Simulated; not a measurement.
Two isomers of C3H4S: A = `C=C1CS1`, B = `CC1=CS1`.

Program: an electronic-structure code. Geometries: PBE0-D4/def2-TZVP. ΔE: electronic, gas phase. CBS: MP2 limit from def2 TZ/QZ plus the TZ coupled-cluster correction, frozen cores. DFT in def2-TZVPP. B3LYP here is the variant with VWN-RPA as its local correlation; programs differ in this.

Which is lower in electronic energy at CCSD(T)/CBS, and by how much? (Best estimate.)

Computed: A, by 19.6 kcal/mol.

Give E(B) − E(A) in kcal/mol with B3LYP, PBE-D4, CCSD/def2-TZVPP, HF/def2-TZVPP, CCSD(T)/def2-TZVPP, MP2/def2-TZVPP, BLYP-D4. (Estimate.)

The calculation gave: B3LYP 20.9, PBE-D4 21.9, CCSD/def2-TZVPP 20.5, HF/def2-TZVPP 20.2, CCSD(T)/def2-TZVPP 20.5, MP2/def2-TZVPP 20.1, BLYP-D4 21.0. None reverses the order clearly.

Does the order hold for the free energy at 298.15 K (harmonic terms from PBE0-D4)? (Best estimate.)

The program gave: Yes: G(B) − G(A) = +18.1 kcal/mol.

Largest T1 diagnostic: 0.012.

At CCSD(T), def2-SVP lies +2.0 kcal/mol from the extrapolated value and def2-TZVPP +0.9 kcal/mol. Leaving LDA and LC-ωPBE aside and taking each functional with its dispersion term where it has one, the values, not all of them listed here, spread over 2.7 kcal/mol, from ωB97M-V to r2SCAN-D4. LDA lies +0.9 kcal/mol from PBE without D4.

Wall times of runs on species here (8 atoms): BLYP-D4/def2-TZVPP single point (2 runs), 1.6 to 1.8 s each; PBE-D4/def2-TZVPP single point (2 runs), 2 to 2.1 s each; wB97M-V/def2-TZVPP single point (2 runs), 9 s each; PBE0-D4/def2-TZVP vibrational analysis (2 runs), 80 to 87 s each. They ran on 2 threads of Arm Neoverse V2. The hosts were shared, and the program was a development build.
